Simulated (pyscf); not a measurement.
Thermochemistry of product channels of `[F][W]([F])([F])[F]` [singlet] + `[H][H]` on the singlet surface, in eV, from ωB97M-D3(BJ)/def2-TZVP energies (ideal gas, 1 atm, RRHO with modes under 100 cm⁻¹ raised to 100, one conformer, R ln 2 for chiral ones without a mode under 150 cm⁻¹). Single points on ωB97X-D3(BJ)/def2-SVP structures (PySCF, gas phase).

| products | ΔE | ΔH(298 K) | ΔG(600 K) | ΔG(1200 K) |
|---|---|---|---|---|
| `[F][WH]([F])[F]` [singlet] + `[FH]` | ___ | +1.56 | +1.33 | +1.15 |
| `[F][WH2]([F])([F])[F]` | ___ | -0.01 | +0.79 | +1.60 |

Q: Fill in the missing entries.

A: 
- `[F][WH]([F])[F]` [singlet] + `[FH]`, ΔE: +1.46
- `[F][WH2]([F])([F])[F]`, ΔE: -0.13

These are energies of the channels, which say nothing of barriers. They count from singlet WF₄; as W(IV) is d², its triplet may lie lower, which would raise both energies if taken as the start. F–WH(F)–F [singlet] is an excited spin state, 0.44 eV over the triplet at ωB97X-D3(BJ)/def2-TZVP. A restricted singlet here is unstable towards spin polarisation, as is usual where a triplet lies low; its energy is less safe. Elements past Kr carry the def2 core potentials, without spin-orbit coupling.
